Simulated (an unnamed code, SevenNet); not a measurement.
Elastic constant C44 (GPa) of 30 elemental solids other than molecular ones, computed with the machine-learned potential SevenNet-l3i5 (trained on PBE and PBE+U data) and with r²SCAN (PAW; the unnamed code). The set holds measured phases with no doubt noted on the run or the magnetic state but for the caveats below. 5 more of the class have both values but aren't in it, for one of these reasons: built or high-temperature cells, doubts on the run or the magnetic state, unlike cells, values of zero, layered or molecular crystals. Solids without a value at one level (not run, failed, or a magnetic order lost), or held back for tests, aren't counted.

All rows, in order of the shift (worked out from unrounded values):

| solid | SevenNet-l3i5 | r²SCAN | shift (%) |
|---|---|---|---|
| bcc Ba | 28.6 | 9.36 | -67 |
| hcp Sc | 37.9 | 23.6 | -38 |
| fcc Pd | 80.6 | 60.1 | -25 |
| fcc Pt | 77.4 | 58.7 | -24 |
| fcc Sr | 11.2 | 8.93 | -20 |
| diamond | 478 | 587 | +23 |
| fcc Rh | 147 | 197 | +34 |
| hcp Zr | 25.5 | 34.4 | +35 |
| diamond-structure Si | 57.4 | 81.4 | +42 |
| fcc Cu | 63.0 | 93.7 | +49 |
| hcp Y | 15.2 | 23.3 | +54 |
| fcc Ag | 29.5 | 45.7 | +55 |
| fcc Ca | 10.8 | 17.4 | +60 |
| fcc Ir | 162 | 277 | +71 |
| hcp Mg | 11.2 | 22.2 | +98 |
| body-centred tetragonal In | 1.93 | 3.92 | +103 |
| hcp Ti | 24.0 | 51.7 | +115 |
| hcp Ru | 89.8 | 200 | +123 |
| double-hcp La | 5.43 | 12.3 | +126 |
| diamond-structure Ge | 28.7 | 67.3 | +135 |
| fcc Al | 15.6 | 40.4 | +159 |
| hcp Os | 105 | 276 | +162 |
| hcp Be | 66.7 | 178 | +166 |
| hcp Tc | 52.5 | 140 | +167 |
| fcc Pb | 6.13 | 17.1 | +178 |
| hcp Re | 52.0 | 164 | +214 |
| fcc Au | 8.58 | 31.7 | +269 |
| hcp Zn | 10.5 | 43.6 | +313 |
| hcp Cd | 1.94 | 16.6 | +756 |
| hcp Tl | 0.73 | 7.18 | +883 |

The shift from SevenNet-l3i5 to r²SCAN has a median of +100 %, and eight in ten lie between -24 % and +274 %; r²SCAN is the larger in 25 of 30. Each level is at its own cell, so the shift holds the change of volume too.

The unnamed code's runs of these crystals have no spin polarisation. A magnetic state wasn't tried for fcc Pd, hcp Sc, fcc Pt, hcp Ti, hcp Y, fcc Rh with meta-GGA or hybrid levels, which favour moments.

Spin–orbit coupling is left out, also for the solids with elements from indium on (body-centred tetragonal In, fcc Pt, hcp Os, bcc Ba, double-hcp La, hcp Tl, fcc Ir, hcp Re, fcc Pb, fcc Au); its size isn't shown.

Each level is taken at its own relaxed cell. The unnamed code's density-functional and Hartree–Fock values are scalar-relativistic unless marked +SOC, with PAW data made under PBE.
